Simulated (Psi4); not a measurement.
**CASSCF(2,3)/6-31G(d) (density fitting, density fitting for correlation, spherical functions, nat orbs yes, sweep point 2) run of BNH6 (SMILES [BH3-][NH3+])**

What is the energy change on altering one bond length of BNH6 at CASSCF(2,3)/6-31G* (density fitting, density fitting for correlation, spherical functions, nat orbs yes, sweep point 2)? 

The calculation is run with Psi4 1.11.

2 further runs of the same task are left out: 1 that didn't finish, 1 set aside as unsound or not needed.

## Step 1: The system as given

BNH6: 8 atoms, total charge 0, spin state singlet. As SMILES, `[BH3-][NH3+]`. Geometry: relaxed at PBE0-D4/def2-TZVP.

Bond lengths: B1–N2 1.639 Å, B1–H3 1.212 Å, B1–H4 1.212 Å, B1–H5 1.212 Å, N2–H6 1.015 Å, N2–H7 1.015 Å, N2–H8 1.015 Å. Some angles: B1–N2–H6 110.9°, B1–N2–H7 110.9°, B1–N2–H8 110.9°, N2–B1–H3 105.3°, N2–B1–H4 105.3°, N2–B1–H5 105.3°, H6–N2–H7 108.0°, H6–N2–H8 108.0°, H7–N2–H8 108.0°, H3–B1–H4 113.3°.

## Step 2: A single-point energy at CASSCF(2,3)/6-31G(d) (density fitting, density fitting for correlation, spherical functions, nat orbs yes, sweep point 2)

run.py

```python
import psi4

psi4.set_memory('1600 MB')
psi4.set_num_threads(1)
psi4.core.set_output_file('psi4.out', False)

geom = psi4.geometry("""
B     -0.36150461     0.47394331    -1.46529364
N      0.39022844    -0.48206913     1.38271261
H     -0.14777658    -1.37647651    -2.79868439
H     -2.51824903     1.22775506    -1.29861979
H      1.14215047     2.12896545    -1.96229161
H      0.26607344     0.95809115     2.64315993
H      2.18565724    -1.15518958     1.42731014
H     -0.78234662    -1.88311208     1.96626003
units bohr
symmetry c1
""")

psi4.set_options({
    'puream': True,
    'scf_type': 'df',
    'restricted_docc': [8],
    'active': [3],
    'mcscf_type': 'df',
    'mcscf_maxiter': 80,
    'mcscf_r_convergence': 0.0001,
    'mcscf_e_convergence': 1e-06,
    'nat_orbs': True,
})

result, w = psi4.energy("casscf/6-31G*", return_wfn=True)
print(f'casscf/6-31G* energy: {result:.10f} Eh')
```

On the command line:

```
$ python run.py
```

psi4.out:

```text
[...]
  Running in c1 symmetry.
[...]
  Nuclear repulsion =   40.754562780604559
[...]
  Multiplicity = 1
[...]
  Nalpha       = 9
  Nbeta        = 9
[...]
    Number of basis functions: 40
[...]
   @DF-RHF iter   1:   -82.54182720056636   -5.80200e-01   7.80191e-03 DIIS/ADIIS
[...]
   @DF-RHF iter  10:   -82.60957739492470   -6.11067e-13   3.38915e-09 DIIS
[...]
    Orbital Energies [Eh]
    ---------------------
    Doubly Occupied:
       1A    -15.642443     2A     -7.514382     3A     -1.250951
       4A     -0.729207     5A     -0.729169     6A     -0.709071
       7A     -0.507935     8A     -0.406202     9A     -0.406183
[...]
      Warning! Maxstep = 1.47, scaling to 0.50
   @DF-MCSCF  2:    -82.610056846665   -4.7265e-04  1.09e-04  2.04e-15    5    1  TS
[...]
   @DF-MCSCF Final Energy:  -82.627982643720088
[...]
    Warning: Norm of correction (root 0) is < 1.0E-13
   @CI  1:     0    -82.627982643720   0.0000E+00   8.6414E-16 c
   ==> Energetics <==
    SCF energy =          -82.609577394924699
    Total MCSCF energy =  -82.627982643720088
[...]
 Multipole Moments:
 ------------------------------------------------------------------------------------
     Multipole            Electronic (a.u.)      Nuclear  (a.u.)        Total (a.u.)
 ------------------------------------------------------------------------------------
 L = 1.  Multiply by 2.5417464519 to convert [e a0] to [Debye]
 Dipole X            :          0.4010103            0.1242860            0.5252963
 Dipole Y            :         -0.5289607           -0.1581129           -0.6870736
 Dipole Z            :          1.5993166            0.4708985            2.0702151
 Magnitude           :                                                    2.2436124
[...]
```

The script printed:

```text
casscf/6-31G* energy: -82.6279826437 Eh
```

It took 2.5 s on 1 thread of AMD EPYC 7R43 (Zen 3), shared host; peak memory 0.19 GiB.

## Step 3: The distorted shape

calc.py

```python
import psi4

psi4.set_memory(1600000000)
psi4.set_num_threads(1)
psi4.core.set_output_file('psi4.out', False)

mol = psi4.geometry("""
B     -0.29943088    -0.24608769    -2.09547384
N      0.45230217    -1.20210014     0.75253241
H     -0.08570286    -2.09650752    -3.42886459
H     -2.45617531     0.50772406    -1.92879999
H      1.20422419     1.40893445    -2.59247181
H      0.26607344     0.95809115     2.64315993
H      2.24773096    -1.87522059     0.79712994
H     -0.72027289    -2.60314309     1.33607983
units bohr
symmetry c1
""")

options = {'puream': True, 'scf_type': 'df', 'restricted_docc': [8], 'active': [3], 'mcscf_type': 'df', 'mcscf_maxiter': 80, 'mcscf_r_convergence': 0.0001, 'mcscf_e_convergence': 1e-06, 'nat_orbs': True}
psi4.set_options(options)

e_tot = psi4.energy('casscf/6-31G*')
print(f'casscf/6-31G* energy: {e_tot:.10f} Eh')
```

On the command line:

```
$ python calc.py
```

psi4.out:

```text
[...]
  Running in c1 symmetry.
[...]
  Nuclear repulsion =   39.163864760108211
[...]
  Multiplicity = 1
[...]
  Nalpha       = 9
  Nbeta        = 9
[...]
    Number of basis functions: 40
[...]
   @DF-RHF iter   1:   -82.42434775250300   -7.89954e-01   8.20802e-03 DIIS/ADIIS
[...]
   @DF-RHF iter  11:   -82.51207786769849   -3.69482e-12   7.46390e-09 DIIS
[...]
    Orbital Energies [Eh]
    ---------------------
    Doubly Occupied:
       1A    -15.673703     2A     -7.513097     3A     -1.206125
       4A     -0.724237     5A     -0.705953     6A     -0.594334
       7A     -0.500262     8A     -0.403330     9A     -0.399021
[...]
      Warning! Maxstep = 1.67, scaling to 0.50
   @DF-MCSCF  2:    -82.522748407845   -1.0407e-02  3.22e-03  4.47e-15    5    1  TS
[...]
   @DF-MCSCF Final Energy:  -82.552836225393420
[...]
    Warning: Norm of correction (root 0) is < 1.0E-13
   @CI  1:     0    -82.552836225393   0.0000E+00   8.5801E-15 c
   ==> Energetics <==
    SCF energy =          -82.512077867698494
    Total MCSCF energy =  -82.552836225393420
[...]
 Multipole Moments:
 ------------------------------------------------------------------------------------
     Multipole            Electronic (a.u.)      Nuclear  (a.u.)        Total (a.u.)
 ------------------------------------------------------------------------------------
 L = 1.  Multiply by 2.5417464519 to convert [e a0] to [Debye]
 Dipole X            :          0.4412987            0.0984677            0.5397664
 Dipole Y            :         -0.8493573            0.1413690           -0.7079883
 Dipole Z            :          1.2821171            0.7330088            2.0151259
 Magnitude           :                                                    2.2030269
[...]
```

On the terminal:

```text
casscf/6-31G* energy: -82.5528362254 Eh
```

Wall time 2.4 s (1 thread of AMD EPYC 7R43 (Zen 3), shared host); peak memory 0.19 GiB.

## Step 4: Outcome

At CASSCF(2,3)/6-31G* (density fitting, density fitting for correlation, spherical functions, nat orbs yes, sweep point 2):

| quantity | value |
| --- | --- |
| first shape: total energy | -82.62798 Eh |
| first shape: dipole moment (correlated density) | 5.70 D |
| distorted shape: total energy | -82.55284 Eh |
| distorted shape: dipole moment (correlated density) | 5.60 D |
| energy change with the N2–H6 bond stretched from 1.015 to 1.522 Å | 2.045 eV |

With the N2–H6 bond stretched from 1.015 to 1.522 Å the energy rises by 2.04 eV (47 kcal/mol). The first shape isn't relaxed at this level, so the change isn't measured from a minimum.
